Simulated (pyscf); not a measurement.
[HB–NH₂]• + H₂ → H₂B–NH₂ + H•, a hydrogen abstraction (doublet surface; H–H broken, B–H formed). Structures and frequencies: ωB97X-D3(BJ)/def2-SVP in PySCF. Energies in eV from the separated reactants.

Small-basis levels: PySCF, no dispersion term, spherical d functions. Open shells are spin-unrestricted. 

Q: Quick B3LYP/LANL2DZ single points give ΔE‡ = 0.30 eV and ΔE = -0.05 eV. What does ωB97M-D3(BJ)/def2-TZVP give, and how far is the quick result from it?

A: ωB97M-D3(BJ)/def2-TZVP gives ΔE‡ = 0.28 eV and ΔE = -0.19 eV. B3LYP/LANL2DZ lies 0.02 eV over it in the barrier and 0.13 eV over it in the reaction energy, so on this step the quick level comes close for the barrier but makes the reaction much less exothermic. ωB97M-D3(BJ)/def2-TZVP has limits of its own. This is the saddle that the search found; another between the same sides may lie lower. The angle at the transferred H is 167°.
